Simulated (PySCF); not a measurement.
Isomers of C3H2ClF and their computed core-level spectra.

Method used: delta-SCF UKS SCAN, pcX-2 on the ionised atom, pcseg-1 elsewhere, spin-free X2C in PySCF 2.14.0. Geometries: PBE0-D3(BJ)/def2-SVP; isolated species, one conformer each.

Line lists (1s up to Mg, 2p3/2 beyond; areas count atoms within a level, one atom standing for each set equivalent by bonding):
1. C 1s: 291.80 (area 1), 292.40 (area 1), 293.39 (area 1) eV; F 1s: 694.02 eV; Cl 2p3/2: 207.06 eV
2. C 1s: 290.94 (area 1), 291.49 (area 1), 294.48 (area 1) eV; F 1s: 693.55 eV; Cl 2p3/2: 206.86 eV
3. C 1s: 292.01 (area 2), 295.03 (area 1) eV; F 1s: 692.84 eV; Cl 2p3/2: 206.10 eV
4. C 1s: 291.74 (area 1), 293.20 (area 1), 294.09 (area 1) eV; F 1s: 694.42 eV; Cl 2p3/2: 205.66 eV

Structures:
A. `FC1(Cl)C=C1`
B. `FC1=C[C@H]1Cl`
C. `C=C=C(F)Cl`
D. `ClC1=C(C1)F`

**Question.** Match each list to its structure.

**Answer.** 
- 1 = D: another candidate has the same counts of sites, so positions decide. C 1s: 291.80 allylic carbon, 292.40 vinylic C–Cl carbon, 293.39 vinylic C–F carbon; F 1s: 694.02 vinyl fluorine; Cl 2p3/2: 207.06 vinyl chlorine.
- 2 = C: another candidate has the same counts of sites, so positions decide. C 1s: 290.94 central carbon of cumulated double bonds, 291.49 outer carbon of cumulated double bonds, 294.48 outer carbon of cumulated double bonds; F 1s: 693.55 vinyl fluorine; Cl 2p3/2: 206.86 vinyl chlorine.
- 3 = A: no other candidate has these counts of sites. C 1s: 292.01 alkene CH carbon (×2), 295.03 sp3 C–F carbon; F 1s: 692.84 alkyl fluorine; Cl 2p3/2: 206.10 chlorine on a fluorinated carbon.
- 4 = B: another candidate has the same counts of sites, so positions decide. C 1s: 291.74 alkene CH carbon, 293.20 sp3 C–Cl carbon, 294.09 vinylic C–F carbon; F 1s: 694.42 vinyl fluorine; Cl 2p3/2: 205.66 alkyl chlorine.

The 2p values add to the ΔSCF energy of one spin-free hole a correction within the shell (spin–orbit coupling, ligand field).

Run times: 4 timed runs behind this (inputs of 7 atoms) needed 14 to 27 s of wall time each, on one thread (processor not recorded).
